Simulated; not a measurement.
Results of rVV10 (plane waves, PAW) for hcp Co.

Run with plane-wave cutoff 520 eV, 24×24×14 k mesh (along the axes of the cell as run), Fermi–Dirac smearing 0.05 eV, spin-polarised with parallel moments, scalar-relativistic PAW data made under PBE.

Response to compression and expansion (c/a stays close to 1.616):

Shape and atoms are relaxed at each volume.

```csv
V (Å³/atom),P (GPa),moment (μB per cell of 2 atoms)
10.575,9.40,3.14
10.795,4.45,3.17
11.016,0.00,3.21
11.236,-4.01,3.23
11.456,-7.62,3.25
```
